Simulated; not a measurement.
Born–Oppenheimer molecular dynamics of CH3N2 (6 atoms, charge 0, multiplicity 2). It starts from a rough guess of a transition structure, not a stationary point.

The calculation used UKS PBE0-D4/6-31G.

```json
{
 "ensemble": "NVE (velocity Verlet)",
 "time step": "0.5 fs",
 "steps asked": "150",
 "starting velocities drawn for": "100 K",
 "seed": "611111"
}
```

First frame:

```xyz
6
Properties=species:S:1:pos:R:3
H 0.109 -0.035 -0.309
N 0.299 -1.165 0.383
C -0.178 1.235 -0.803
N -0.439 2.278 -1.176
H 0.839 -0.884 1.196
H -0.628 -1.427 0.709
```

(1) What does the run give?

(2) What happens to the structure?

(3) How do temperature and energy run in time?

Results:

(1) All steps were run.

```json
{
 "steps done": "150",
 "time covered": "75 fs",
 "mean temperature over the second half": "894 K",
 "spread of the potential energy over the second half": "36.1 meV per atom",
 "mean potential energy of the second half above the start": "-68.9 meV per atom"
}
```

The conserved energy stayed within 2.2 meV per atom of its start (net change 0.86 meV per atom), so the integration is sound. The system heated up, since it started high on the potential surface and ran downhill. A run of 0.075 ps of so small a system gives no equilibrium averages. Limits of this set-up: no polarisation functions.

(2) The step under study would form H1–C3 and break H1–N2. These pairs go: H1–C3 1.39 → 0.95 Å, H1–N2 1.34 → 2.39 Å. In the last frame they stand as after the step (other bonds may differ from the relaxed reactants and products). It ends as H2N + HCN (or HNC). Pairs count as bonded within 1.25 times the sum of covalent radii (0.12 Å more for H–H). The details hang on the random start.

(3) 
```tsv
time (fs)	T (K)	potential energy less start (eV)	conserved less start (meV/atom)
0.0	100	0.000	0.00
2.5	601	-0.260	-0.16
5.0	1114	-0.531	-1.08
7.5	429	-0.167	0.47
10.0	1073	-0.508	-0.90
12.5	108	-0.003	0.29
15.0	1018	-0.479	-0.72
17.5	577	-0.246	0.05
20.0	1175	-0.563	-1.15
22.5	874	-0.402	-0.29
25.0	303	-0.104	0.14
27.5	1046	-0.492	-0.39
30.0	904	-0.421	-0.95
32.5	1114	-0.532	-1.27
35.0	992	-0.463	-0.31
37.5	473	-0.192	0.18
40.0	1547	-0.755	-1.18
42.5	486	-0.193	1.16
45.0	1405	-0.682	-1.20
47.5	392	-0.150	0.15
50.0	1063	-0.501	-0.47
52.5	589	-0.252	0.23
55.0	1501	-0.735	-1.89
57.5	514	-0.214	0.08
60.0	616	-0.267	0.02
62.5	1338	-0.651	-1.86
65.0	716	-0.321	-0.50
67.5	940	-0.437	-0.45
70.0	370	-0.138	0.23
72.5	1497	-0.732	-1.60
75.0	477	-0.190	0.86
```

Run time: 7.1 min on 1 thread of AMD EPYC (Zen 3), on a shared host, peak memory 0.11 GiB.
